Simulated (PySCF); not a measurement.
Stepwise substitution at one centre (B Cl-OH). Isolated molecules, 0 K electronic values unless said otherwise. One relaxed conformer stands for each flexible species; it need not be the lowest. B(OH)₃ here is a polar conformer (dipole about 3 D), not the C3h minimum, whose dipole is zero by symmetry, so its row doesn't show the effect of substitution alone. Strings in code marks are SMILES.

The T1 excitation (TDA) from two functionals at the same geometries (PBE0-D3(BJ)/def2-TZVP), both in PySCF: PBE-D3(BJ)/def2-TZVP and ωB97X-D3(BJ)/def2-TZVP. Excitations are Tamm–Dancoff values on a coarser integration grid. The basis has no diffuse functions, so Rydberg states are missing or too high.

| species | PBE-D3(BJ)/def2-TZVP (eV) |
|---|---|
| 0 of 3 Cl replaced by OH (`ClB(Cl)Cl`) | 4.93 |
| 1 of 3 Cl replaced by OH (`OB(Cl)Cl` (H–O–B–Cl torsion 180°)) | 6.15 |
| 2 of 3 Cl replaced by OH | 7.25 |
| 3 of 3 Cl replaced by OH (`OB(O)O`) | 6.61 |

Q: What does ωB97X-D3(BJ)/def2-TZVP give for each?

A: 
- 0 of 3 Cl replaced by OH (`ClB(Cl)Cl`): 5.99
- 1 of 3 Cl replaced by OH (`OB(Cl)Cl` (H–O–B–Cl torsion 180°)): 7.27
- 2 of 3 Cl replaced by OH: 8.55
- 3 of 3 Cl replaced by OH (`OB(O)O`): 7.89
Over these four rows, the whole series, PBE minus ωB97X-D3(BJ): mean -1.19 eV, from -1.30 eV to -1.06 eV.
